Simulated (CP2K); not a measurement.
**HF/def2-SVP run of C3H8O2 (2-methoxyethanol)**

What is the energy change on altering one bond length of C3H8O2 (2-methoxyethanol) at HF/def2-SVP? 

The results are computed with CP2K 2026.2.

## Step 1: Starting point

C3H8O2: 13 atoms, total charge 0, spin state singlet. SMILES: `COCCO`. Geometry: relaxed at PBE0-D4/def2-TZVP. This is a higher conformer, about 14 kJ/mol above the lowest found by a separate search.

Bond lengths: C1–O2 1.400 Å, O2–C3 1.400 Å, C3–C4 1.514 Å, C4–O5 1.410 Å, C1–H6 1.090 Å, C1–H7 1.099 Å, C1–H8 1.099 Å, C3–H9 1.104 Å, C3–H10 1.100 Å, C4–H11 1.097 Å, C4–H12 1.092 Å, O5–H13 0.960 Å. Some angles: C1–O2–C3 112.6°, O2–C3–C4 108.4°, C3–C4–O5 111.7°, O2–C1–H6 107.6°, O2–C1–H7 111.5°, O2–C1–H8 111.5°, O2–C3–H9 110.5°, O2–C3–H10 111.2°, C4–C3–H9 109.9°, C4–C3–H10 109.6°.

## Step 2: A single-point energy at HF/def2-SVP

molecule.xyz

```xyz
13

C      1.500200     1.121600     0.970800
O      0.162300     0.848100     0.662000
C      0.024000    -0.208700    -0.245700
C     -1.449900    -0.403900    -0.532700
O     -1.668200    -1.449700    -1.452500
H      1.513200     1.951300     1.677800
H      1.992500     0.253600     1.431600
H      2.070300     1.406800     0.075800
H      0.451300    -1.136400     0.173800
H      0.558800     0.001400    -1.184200
H     -1.986600    -0.567200     0.410500
H     -1.854700     0.501700    -0.988300
H     -1.427800    -2.279900    -1.033700
```

calc.inp

```
&GLOBAL
   PROJECT calc
   RUN_TYPE ENERGY
   PRINT_LEVEL MEDIUM
&END GLOBAL

&FORCE_EVAL
   METHOD QUICKSTEP
   &DFT
      BASIS_SET_FILE_NAME ./def2_svp.basis
      POTENTIAL_FILE_NAME POTENTIAL
      # Quickstep
      &QS
         METHOD GAPW
         EPS_DEFAULT 1.0E-10
      &END QS
      &MGRID
         CUTOFF 280
         REL_CUTOFF 50
         NGRIDS 4
      &END MGRID
      # no periodic images
      &POISSON
         PERIODIC NONE
         POISSON_SOLVER MULTIPOLE
      &END POISSON
      &SCF
         SCF_GUESS ATOMIC
         EPS_SCF 1.0E-07
         MAX_SCF 150
         ADDED_MOS 10
         &DIAGONALIZATION
            ALGORITHM STANDARD
         &END DIAGONALIZATION
         &MIXING
            METHOD DIRECT_P_MIXING
            ALPHA 0.4
         &END MIXING
      &END SCF
      &XC
         &XC_FUNCTIONAL NONE
         &END XC_FUNCTIONAL
         &HF
            FRACTION 1
            &SCREENING
               EPS_SCHWARZ 1.0E-10
            &END SCREENING
            &MEMORY
               MAX_MEMORY 1050
            &END MEMORY
         &END HF
      &END XC
      &PRINT
         &MOMENTS
            PERIODIC F
            REFERENCE COM
            MAX_MOMENT 1
         &END MOMENTS
         &MO ON
            ENERGIES T
            OCCUPATION_NUMBERS T
            NDIGITS 6
            &EACH
               QS_SCF 0
            &END EACH
            ADD_LAST NUMERIC
         &END MO
         &LOWDIN ON
         &END LOWDIN
         &HIRSHFELD OFF
         &END HIRSHFELD
      &END PRINT
   &END DFT
   &SUBSYS
      &CELL
         ABC 11.1 11.2 10.1
         PERIODIC NONE
      &END CELL
      &TOPOLOGY
         COORD_FILE_NAME molecule.xyz
         COORD_FILE_FORMAT XYZ
         &CENTER_COORDINATES
         &END CENTER_COORDINATES
      &END TOPOLOGY
      &KIND C
         BASIS_SET def2-SVP
         POTENTIAL ALL
         LEBEDEV_GRID 194
         RADIAL_GRID 100
      &END KIND
      &KIND O
         BASIS_SET def2-SVP
         POTENTIAL ALL
         LEBEDEV_GRID 194
         RADIAL_GRID 100
      &END KIND
      &KIND H
         BASIS_SET def2-SVP
         POTENTIAL ALL
         LEBEDEV_GRID 194
         RADIAL_GRID 100
      &END KIND
   &END SUBSYS
&END FORCE_EVAL
```

Command:

```sh
$ OMP_NUM_THREADS=1 cp2k.psmp -i calc.inp -o calc.out
```

The program printed:

```text
CP2K| version string:                                       CP2K version 2026.2
[...]
 GLOBAL| Method name                                                        CP2K
[...]
 GLOBAL| Run type                                                         ENERGY
[...]
 DFT| Spin restricted Kohn-Sham (RKS) calculation                            RKS
 DFT| Multiplicity                                                             1
[...]
 DFT| Charge                                                                   0
[...]
 QS| Method:                                                                GAPW
[...]
 QS| Density cutoff [a.u.]:                                                140.0
[...]
 QS| Relative density cutoff [a.u.]:                                        25.0
[...]
                             - Atoms:                                         13
[...]
                             - Spherical basis functions:                    110
[...]
 Number of electrons:                                                         42
[...]
     1 P_Mix/Diag. 0.40E+00    8.5     0.44343144      -269.3743186843 -2.69E+02
[...]
    16 DIIS/Diag.  0.27E-06    0.9     0.00000009      -267.7544617152 -7.96E-13
  *** SCF run converged in    16 steps ***
[...]
  Overlap energy of the core charge distribution:               0.00000527475247
  Self energy of the core charge distribution:               -244.44227198384587
  Core Hamiltonian energy:                                    -30.62702987454974
  Hartree energy:                                              81.98025201694435
  Exchange-correlation energy:                                  0.00000000000000
  Hartree-Fock Exchange energy:                               -34.90865784034387
[...]
                     Mulliken Population Analysis
 #  Atom  Element  Kind  Atomic population                           Net charge
       1     C        1          5.761758                              0.238242
       2     O        2          8.587783                             -0.587783
       3     C        1          5.772351                              0.227649
       4     C        1          5.734365                              0.265635
       5     O        2          8.461309                             -0.461309
       6     H        3          0.959844                              0.040156
       7     H        3          0.989713                              0.010287
       8     H        3          0.986744                              0.013256
       9     H        3          1.007803                             -0.007803
      10     H        3          0.982121                              0.017879
      11     H        3          0.976923                              0.023077
      12     H        3          0.965647                              0.034353
[...]
  Dipole moment [Debye]
    X=  0.1865687E+01 Y= -0.8432976E+00 Z=  0.1148339E+01  Total=      2.3474716
 ENERGY| Total FORCE_EVAL ( QS ) energy [hartree]           -267.754461715233674
[...]
```

Wall time 29 s (1 thread of Intel Xeon Platinum 8488C (Sapphire Rapids), shared host); peak memory 0.74 GiB.

## Step 3: The distorted shape

gas.inp

```
&FORCE_EVAL
 METHOD Quickstep
 &DFT
  BASIS_SET_FILE_NAME ./def2_svp.basis
  POTENTIAL_FILE_NAME POTENTIAL
  CHARGE 0
  MULTIPLICITY 1
  # Quickstep
  &QS
   METHOD GAPW
   EPS_DEFAULT 1.0E-10
  &END QS
  # plane-wave cutoff in Ry
  &MGRID
   CUTOFF 280
   REL_CUTOFF 50
   NGRIDS 4
  &END MGRID
  # cluster boundary conditions
  &POISSON
   PERIODIC NONE
   POISSON_SOLVER MULTIPOLE
  &END POISSON
  &SCF
   SCF_GUESS ATOMIC
   EPS_SCF 1.0E-07
   MAX_SCF 100
   ADDED_MOS 5
   &DIAGONALIZATION
    ALGORITHM STANDARD
   &END DIAGONALIZATION
   &MIXING
    METHOD DIRECT_P_MIXING
    ALPHA 0.4
   &END MIXING
  &END SCF
  # exchange and correlation
  &XC
   &XC_FUNCTIONAL NONE
   &END XC_FUNCTIONAL
   &HF
    FRACTION 1
    &SCREENING
     EPS_SCHWARZ 1.0E-10
     SCREEN_ON_INITIAL_P F
    &END SCREENING
    &INTERACTION_POTENTIAL
     POTENTIAL_TYPE COULOMB
    &END INTERACTION_POTENTIAL
    &MEMORY
     MAX_MEMORY 1050
    &END MEMORY
   &END HF
  &END XC
  &PRINT
   &MOMENTS
    PERIODIC F
    REFERENCE COM
    MAX_MOMENT 1
   &END MOMENTS
   &MO ON
    ENERGIES T
    OCCUPATION_NUMBERS T
    NDIGITS 6
    &EACH
     QS_SCF 0
    &END EACH
    ADD_LAST NUMERIC
   &END MO
   &LOWDIN ON
   &END LOWDIN
   &HIRSHFELD OFF
   &END HIRSHFELD
  &END PRINT
 &END DFT
 &SUBSYS
  # box in angstrom
  &CELL
   ABC [angstrom] 11.1 11.8 10.6
   PERIODIC NONE
  &END CELL
  &COORD
   UNIT bohr
   C      2.9656360     3.1180028     2.6921586
   O      0.4373714     2.6011627     2.1086112
   C      0.0453534    -0.3943858    -0.4643057
   C     -2.7399139    -0.7632604    -1.0066571
   O     -3.1524411    -2.7395360    -2.7448272
   H      2.9902025     4.6859085     4.0281950
   H      3.8959482     1.4777205     3.5629444
   H      4.0429689     3.6569526     1.0008538
   H      0.8528334    -2.1474848     0.3284344
   H      1.0559790     0.0026456    -2.2378137
   H     -3.7541299    -1.0718527     0.7757326
   H     -3.5048750     0.9480756    -1.8676163
   H     -2.6981510    -4.3083866    -1.9534099
  &END COORD
  &TOPOLOGY
   &CENTER_COORDINATES
   &END CENTER_COORDINATES
  &END TOPOLOGY
  &KIND C
   BASIS_SET def2-SVP
   POTENTIAL ALL
   LEBEDEV_GRID 194
   RADIAL_GRID 100
  &END KIND
  &KIND O
   BASIS_SET def2-SVP
   POTENTIAL ALL
   LEBEDEV_GRID 194
   RADIAL_GRID 100
  &END KIND
  &KIND H
   BASIS_SET def2-SVP
   POTENTIAL ALL
   LEBEDEV_GRID 194
   RADIAL_GRID 100
  &END KIND
 &END SUBSYS
&END FORCE_EVAL

&GLOBAL
 PROJECT_NAME gas
 RUN_TYPE ENERGY
 PRINT_LEVEL MEDIUM
&END GLOBAL
```

Command:

```sh
$ OMP_NUM_THREADS=1 cp2k.psmp -i gas.inp > gas.out 2>&1
```

The program printed, cut to the lines that bear on the results:

```text
CP2K| version string:                                       CP2K version 2026.2
[...]
 GLOBAL| Method name                                                        CP2K
[...]
 GLOBAL| Run type                                                         ENERGY
[...]
 DFT| Spin restricted Kohn-Sham (RKS) calculation                            RKS
 DFT| Multiplicity                                                             1
[...]
 DFT| Charge                                                                   0
[...]
 QS| Method:                                                                GAPW
[...]
 QS| Density cutoff [a.u.]:                                                140.0
[...]
 QS| Relative density cutoff [a.u.]:                                        25.0
[...]
                             - Atoms:                                         13
[...]
                             - Spherical basis functions:                    110
[...]
 Number of electrons:                                                         42
[...]
     1 P_Mix/Diag. 0.40E+00    7.6     0.44172812      -268.5902160926 -2.69E+02
[...]
    20 DIIS/Diag.  0.24E-06    0.8     0.00000008      -267.6268724167  0.00E+00
  *** SCF run converged in    20 steps ***
[...]
  Overlap energy of the core charge distribution:               0.00000526343302
  Self energy of the core charge distribution:               -244.44227198384587
  Core Hamiltonian energy:                                    -31.25658110870098
  Hartree energy:                                              82.58040961824862
  Exchange-correlation energy:                                  0.00000000000000
  Hartree-Fock Exchange energy:                               -34.68106598400210
[...]
                     Mulliken Population Analysis
 #  Atom  Element  Kind  Atomic population                           Net charge
       1     C        1          5.734975                              0.265025
       2     O        2          8.592348                             -0.592348
       3     C        1          5.918860                              0.081140
       4     C        1          5.755496                              0.244504
[...]
  Dipole moment [Debye]
    X=  0.1257523E+01 Y= -0.2558860E+01 Z= -0.3059912E+00  Total=      2.8675356
 ENERGY| Total FORCE_EVAL ( QS ) energy [hartree]           -267.626872416687775
[...]
```

Run time: 27 s. Hardware: 1 thread of Intel Xeon Platinum 8488C (Sapphire Rapids), shared host; peak memory 0.73 GiB.

## Step 4: What came out

Level: HF/def2-SVP.

```
                                                         quantity          value
                                        first shape: total energy  -267.75446 Eh
                                       first shape: dipole moment         2.35 D
                                         first shape: HOMO energy      -11.64 eV
                                         first shape: LUMO energy        4.67 eV
                                       first shape: HOMO–LUMO gap       16.31 eV
                                    distorted shape: total energy  -267.62687 Eh
                                   distorted shape: dipole moment         2.87 D
                                     distorted shape: HOMO energy      -10.47 eV
                                     distorted shape: LUMO energy        2.25 eV
                                   distorted shape: HOMO–LUMO gap       12.72 eV
energy change with the O2–C3 bond stretched from 1.400 to 2.100 Å       3.472 eV
```

**Reading.** With the O2–C3 bond stretched from 1.400 to 2.100 Å the energy rises by 3.47 eV (80 kcal/mol). The first shape isn't relaxed at this level, so the change isn't measured from a minimum.
